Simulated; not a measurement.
A first try at a single point from an input written key by key of C4H6N2, SMILES Cc1cnc[nH]1, using the program through its Python package.

The script, `deck_c4h6n2.py`:
```python
"""Run C4H6N2 from an input written out key by key."""

import dft

DECK = """
crystal:
  periodic: [false, false, false]
  atoms:
    - { symbol: C, position_ang: [1.7252, -0.0068, 0.0136] }
    - { symbol: C, position_ang: [0.2544, 0.1264, 0.0507] }
    - { symbol: C, position_ang: [-0.5734, 1.158, 0.4368] }
    - { symbol: "N", position_ang: [-1.8911, 0.8095, 0.2913] }
    - { symbol: C, position_ang: [-1.8757, -0.4166, -0.1768] }
    - { symbol: "N", position_ang: [-0.5995, -0.8746, -0.3396] }
    - { symbol: H, position_ang: [2.2114, 0.9079, 0.3675] }
    - { symbol: H, position_ang: [2.0694, -0.2, -1.0074] }
    - { symbol: H, position_ang: [2.0537, -0.8334, 0.6516] }
    - { symbol: H, position_ang: [-0.2909, 2.1335, 0.8119] }
    - { symbol: H, position_ang: [-2.7443, -1.0161, -0.4139] }
    - { symbol: H, position_ang: [-0.3391, -1.7876, -0.6858] }
basis:
  gaussian: { orbitals: def2-SVP }
hamiltonian:
  xc: pbe0
"""

session = dft.Session.from_yaml(DECK)
report = session.plan(threads=1).execute().report()

for key in ("converged", "free_energy_ev", "reference_energy_ev", "n_frozen", "n_occupied", "n_virtual"):
    print(f"{key:22s} {report[key]}")
symbols = ["C", "C", "C", "N", "C", "N", "H", "H", "H", "H", "H", "H"]
```

```console
$ python deck_c4h6n2.py
Traceback (most recent call last):
  File "deck_c4h6n2.py", line 28, in <module>
    report = session.plan(threads=1).execute().report()
TypeError: 'dict' object is not callable
$ echo $?
1
```

What is wrong, and how is it mended?

The fault: report is a dict, not a method. Mended:

```diff
--- before
+++ after
@@ -27,3 +27,3 @@
 session = dft.Session.from_yaml(DECK)
-report = session.plan(threads=1).execute().report()
+report = session.plan(threads=1).execute().report
```

With that change:

```console
$ python deck_c4h6n2.py
converged              True
free_energy_ev         -7212.129098883174
reference_energy_ev    -7212.129098883174
n_frozen               0
n_occupied             [22, 22]
n_virtual              [92, 92]
```

Caveats:
- Total energies depend on the basis set; only differences at equal settings carry meaning.
- The geometry is a force-field or estimated start, not a minimum of this method, and the basis set is short of its limit.
- Run time: 6.4 s on 1 thread of AMD EPYC 7R43 64-Core Processor (Zen 3), on a shared host, peak memory 0.25 GiB.

(Lines on the test bed's own set-up are left out of the output.)
